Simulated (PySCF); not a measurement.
# SOF2 (SMILES O=S(F)F): BLYP/aug-cc-pVDZ

Aim: the vertical singlet–triplet gap of SOF2 at BLYP/aug-cc-pVDZ, from 2 runs. 

Program for the calculation: PySCF 2.14.0.

1 further run of the same task is left out (set aside as unsound or not needed). Runs told in other sessions of the task aren't counted.

### Step 1. The molecule

The species is SOF2 (4 atoms), meant as a singlet with charge 0. SMILES: `O=S(F)F`. Geometry: relaxed at PBE0-D4/def2-TZVP.

Bond lengths: O1–S2 1.419 Å, S2–F3 1.588 Å, S2–F4 1.588 Å. Angles: O1–S2–F3 106.5°, O1–S2–F4 106.4°, F3–S2–F4 93.0°.

### Step 2. A single-point energy at BLYP/aug-cc-pVDZ

The input, input.py:

```python
from pyscf import gto, dft

system = gto.M(
    atom='''
O      1.761981     0.125856    -1.923363
S     -0.285916    -0.805401    -0.464306
F     -2.124808     1.519718     0.000756
F      0.648743    -0.840172     2.386913
''',
    max_memory=1860,
    basis='aug-cc-pvdz',
    verbose=3,
    unit='bohr',
)

myscf = dft.RKS(system, xc='blyp')
myscf.grids.level = 5
myscf.conv_tol = 1e-10
myscf.kernel()
if not myscf.converged:
    myscf = myscf.newton().run(myscf.mo_coeff, myscf.mo_occ)

e_final = myscf.e_tot
print('E(%s) = %.9f' % ('BLYP', e_final))
```

Launch:

```console
$ OMP_NUM_THREADS=1 python input.py
```

Standard output:

```text
converged SCF energy = -673.081918577572
E(BLYP) = -673.081918578
```

It took 15 s on 1 thread of Arm Neoverse V1, shared host; peak memory 0.48 GiB.

### Step 3. The triplet

The input, input.py:

```python
from pyscf import gto, dft

system = gto.M(
    atom=[
    ('O', (0.932400, 0.066600, -1.017800)),
    ('S', (-0.151300, -0.426200, -0.245700)),
    ('F', (-1.124400, 0.804200, 0.000400)),
    ('F', (0.343300, -0.444600, 1.263100)),
],
    verbose=4,
    basis='aug-cc-pvdz',
    max_memory=1860,
    charge=0,
    spin=2,
)

myscf = dft.UKS(system)
myscf.xc = 'blyp'
myscf.conv_tol = 1e-10
myscf.grids.level = 5
myscf.kernel()
if not myscf.converged:
    myscf = myscf.newton().run(myscf.mo_coeff, myscf.mo_occ)

e_tot = myscf.e_tot
print('E = %.10f Eh' % e_tot)
```

Launch:

```console
$ OMP_NUM_THREADS=1 python input.py
```

Standard output:

```text
PySCF version 2.14.0

[INPUT] num. atoms = 4
[INPUT] num. electrons = 42
[INPUT] charge = 0
[INPUT] spin (= nelec alpha-beta = 2S) = 2
[INPUT] symmetry False subgroup None
[INPUT] Mole.unit = angstrom
[INPUT] Symbol           X                Y                Z      unit          X                Y                Z       unit  Magmom
[INPUT]  1 O      0.932400000000   0.066600000000  -1.017800000000 AA    1.761980638544   0.125855759896  -1.923363249582 Bohr   0.0
[INPUT]  2 S     -0.151300000000  -0.426200000000  -0.245700000000 AA   -0.285915562647  -0.805401274290  -0.464305708806 Bohr   0.0
[INPUT]  3 F     -1.124400000000   0.804200000000   0.000400000000 AA   -2.124808054461   1.519717749375   0.000755890450 Bohr   0.0
[INPUT]  4 F      0.343300000000  -0.444600000000   1.263100000000 AA    0.648742978563  -0.840172234982   2.386913067938 Bohr   0.0

nuclear repulsion = 193.929517224793
number of shells = 32
number of NR pGTOs = 155
number of NR cGTOs = 96
basis = aug-cc-pvdz
ecp = {}

[... 36 lines left out ...]
[... the frontier-level lines of each cycle are left out ...]
[... 5 lines left out ...]
[... 5 lines left out ...]
[... 5 lines left out ...]
[... 5 lines left out ...]
[... 5 lines left out ...]
[... 5 lines left out ...]
[... 5 lines left out ...]
[... 5 lines left out ...]

cycle= 9 E= -672.881525560059  delta_E= -2.19e-07  |g|= 0.000382  |ddm|= 0.00114


cycle= 10 E= -672.881525608402  delta_E= -4.83e-08  |g|= 0.000243  |ddm|= 0.000485


cycle= 11 E= -672.881525629341  delta_E= -2.09e-08  |g|= 5.05e-05  |ddm|= 0.000279


cycle= 12 E= -672.881525630378  delta_E= -1.04e-09  |g|= 9.76e-06  |ddm|= 6.11e-05


cycle= 13 E= -672.881525630423  delta_E= -4.55e-11  |g|= 2.02e-06  |ddm|= 1.06e-05


Extra cycle  E= -672.881525630424  delta_E= -9.09e-13  |g|= 3.69e-06  |ddm|= 4.27e-06
converged SCF energy = -672.881525630424  <S^2> = 2.0034832  2S+1 = 3.0023212
E = -672.8815256304 Eh
```

It took 28 s on 1 thread of Arm Neoverse V1, shared host; peak memory 0.49 GiB.

### Step 4. Results

At BLYP/aug-cc-pVDZ:

| quantity | value |
| --- | --- |
| singlet: total energy | -673.08192 Eh |
| singlet: dipole moment | 1.61 D |
| singlet: HOMO energy | -8.11 eV |
| singlet: LUMO energy | -2.24 eV |
| singlet: HOMO–LUMO gap | 5.87 eV |
| triplet: total energy | -672.88153 Eh |
| triplet: dipole moment | 0.88 D |
| triplet: HOMO energy (highest over α and β) | -2.80 eV |
| triplet: ⟨S²⟩ | 2.003 |
| vertical energy of the triplet above the singlet | 5.453 eV |

In words: At this shape the triplet lies 5.45 eV (526 kJ/mol) above the singlet. Mulliken charges (singlet) run from -0.50 on O1 to +1.29 on S2; in a basis this large or diffuse they mean little. Mulliken charges (triplet) run from -0.39 on O1 to +1.10 on S2; in a basis this large or diffuse they mean little.
